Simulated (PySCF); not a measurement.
Several molecules and their computed UV-vis stick spectra, shuffled. Theory: PySCF, TDDFT CAM-B3LYP/def2-SVPD, vertical, gas phase, core orbitals frozen in the response, def2 core potentials past Kr. Geometries: PBE0-D3(BJ)/def2-SVP; one conformer of each isolated species. Triplets are in the Tamm–Dancoff approximation. Atoms past krypton carry core potentials; spin–orbit coupling is left out.

A. `[Br][Cd][Br]` (CdBr2)
B. `CS` (CH4S)
C. `C[C@H]1C=COC(OCF)=C1` (C7H9FO2)
D. `[H][Ge]([H])([C](C)(C)C)[C](C)(C)C` (C8H20Ge)
E. `c1cocn1` (C3H3NO)

Lowest singlet levels (six at most, fewer where fewer were computed) with oscillator strengths:

1. 6.97 eV (f 0.014); 7.48 eV (f 0.021); 7.70 eV (f 0.259); 7.79 eV (f 0.063); 7.96 eV (f 0.017); 8.04 eV (f 0.000); T1 6.83 eV
2. 6.50 eV (f 0.162); 6.57 eV (f 0.003); 7.12 eV (f 0.011); 7.53 eV (f 0.032); 7.98 eV (f 0.024); 7.99 eV (f 0.003); T1 4.27 eV
3. 5.30 eV (f 0.008); 5.96 eV (f 0.044); 6.70 eV (f 0.011); 6.78 eV (f 0.015); 6.95 eV (f 0.001); 7.19 eV (f 0.116); T1 3.91 eV
4. 5.42 eV (f 0.006); 6.12 eV (f 0.032); 7.22 eV (f 0.019); 7.49 eV (f 0.002); 7.61 eV (f 0.044); 8.36 eV (f 0.029); T1 5.02 eV
5. 4.86 eV (f 0.000 summed over 2 states); 5.28 eV (f 0.071 summed over 2 states); 6.35 eV (f 0.123); 6.56 eV (f 0.000); 6.58 eV (f 0.000 summed over 2 states); 6.91 eV (f 0.000) [of 10 roots; the last level is left out, as the window may have cut its degenerate partner]; T1 4.54 eV

Question: Match each spectrum to its molecule.

Answer: 1 = D, 2 = E, 3 = C, 4 = B, 5 = A.
- A: S1 at 4.86 eV, HOMO-1/HOMO→LUMO (98%); for S1 the Löwdin share of cadmium is at most 4% in HOMO and 45% in LUMO; HOMO -9.73 and LUMO -1.53 eV; point group D∞h, 6 of its 9 listed states under f = 0.0005.
- B: S1 at 5.42 eV, HOMO→LUMO (85%), HOMO→LUMO+4 (10%); Löwdin shares by element: HOMO sulfur 76%, carbon 12%, hydrogen 6% or more; LUMO sulfur 54%, hydrogen 20% or more, carbon 15%; HOMO -8.21 and LUMO 0.91 eV; point group Cs.
- C: S1 at 5.30 eV, HOMO→LUMO (95%); Löwdin shares by element: HOMO carbon 48% or more, oxygen 17% or more (atoms not listed hold the other 35%); LUMO carbon 64% or more (atoms not listed hold the other 36%); HOMO -7.60 and LUMO 1.06 eV.
- D: S1 at 6.97 eV, HOMO→LUMO (88%); Löwdin shares by element: HOMO carbon 45% or more, germanium 19% (atoms not listed hold the other 36%); LUMO germanium 19%, carbon 16% or more (atoms not listed hold the other 65%); HOMO -8.48 and LUMO 1.06 eV; point group C2, 1 of its 6 listed states under f = 0.0005.
- E: S1 at 6.50 eV, HOMO→LUMO (96%); Löwdin shares by element: HOMO carbon 76%, nitrogen 10%; LUMO carbon 41% or more, oxygen 22%, nitrogen 14% (atoms not listed hold the other 24%); HOMO -8.74 and LUMO 0.87 eV; point group Cs.
B and C have S1 within 0.13 eV of each other; their strongest listed levels stand at 7.61 eV (f 0.044) and 7.19 eV (f 0.116).

A slash joins orbitals within 0.01 eV of each other, whose weights are summed (≥ marks a lower bound).

Timing: 5 timed runs behind this (TDDFT CAM-B3LYP/def2-SVPD; inputs of 3 to 29 atoms) took 4.8 s to 3.5 min of wall time each (median 38 s), on 1 to 2 threads of AMD EPYC 7R43 or Arm Neoverse V2 (where recorded). Some hosts were shared with other jobs, which can slow a run.
